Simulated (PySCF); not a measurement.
Isomers of C5H10O and their computed core-level spectra.

Level of theory: PySCF, delta-SCF UKS SCAN, pcX-2 on the ionised atom, pcseg-1 elsewhere, spin-free X2C. Geometries: PBE0-D3(BJ)/def2-SVP; isolated species, one conformer each.

Line lists (1s up to Mg, 2p3/2 beyond; areas count atoms within a level, one atom standing for each set equivalent by bonding):
1. C 1s: 290.45 (area 1), 290.52 (area 2), 290.57 (area 1), 291.94 (area 1) eV; O 1s: 538.61 eV
2. C 1s: 289.72 (area 1), 290.72 (area 2), 291.94 (area 1), 292.25 (area 1) eV; O 1s: 538.68 eV
3. C 1s: 290.50 (area 2), 290.89 (area 1), 290.99 (area 1), 293.14 (area 1) eV; O 1s: 537.49 eV
4. C 1s: 290.50 (area 2), 290.66 (area 1), 291.90 (area 1), 291.95 (area 1) eV; O 1s: 538.22 eV

Structures:
A. `CC(=O)C(C)C`
B. `CCOC1CC1`
C. `OCC1CCC1`
D. `C=COC(C)C`

Task: Match each list to its structure.

Result: 
- 1 = C: another candidate has the same counts of sites, so positions decide. C 1s: 290.45 four-membered-ring carbon, 290.52 four-membered-ring carbon (×2), 290.57 four-membered-ring carbon, 291.94 carbinol carbon (C–OH); O 1s: 538.61 alcohol oxygen.
- 2 = D: another candidate has the same counts of sites, so positions decide. C 1s: 289.72 terminal =CH2 carbon, 290.72 methyl carbon (×2), 291.94 vinylic carbon bearing oxygen, 292.25 sp3 carbon bound to oxygen; O 1s: 538.68 ether oxygen.
- 3 = A: another candidate has the same counts of sites, so positions decide. C 1s: 290.50 methyl carbon (×2), 290.89 sp3 carbon next to a carbonyl, 290.99 methyl carbon next to a carbonyl, 293.14 ketone carbonyl carbon; O 1s: 537.49 ketone oxygen.
- 4 = B: another candidate has the same counts of sites, so positions decide. C 1s: 290.50 three-membered-ring carbon (×2), 290.66 methyl carbon, 291.90 sp3 carbon bound to oxygen, 291.95 sp3 carbon bound to oxygen; O 1s: 538.22 ether oxygen.

1 of these hole states is spin-contaminated (⟨S²⟩ 0.86, against 0.75; counted from 0.85) and less certain.

Timing: 4 timed runs behind this (inputs of 16 atoms) took 32 to 44 s of wall time each, on one thread of Arm Neoverse V1 or Arm Neoverse V2 (where recorded). Some hosts were shared with other jobs.
